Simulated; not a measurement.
**1T (CdI2-type) ZrSe₂**

The numbers are results of r²SCAN (plane waves, PAW), not measurements.

Run with plane-wave cutoff 600 eV, 12×12×6 k mesh (along the axes of the cell as run), finite displacements, scalar-relativistic PAW data made under PBE.

Cell: measured lattice: a = b = 3.7700 Å, c = 6.1280 Å, α = β = 90.00°, γ = 120.00°.

| Item | Value |
|---|---|
| electronic dielectric constant ε∞ (mean over three axes) | 11.0 |
| dielectric constant ε0 (ions relaxed) (mean over three axes) | 38.5 |

Note: the cell isn't this level's own, so it is under some stress, which shifts stiffness and frequencies.

Computing time: roughly 24 core-minutes.
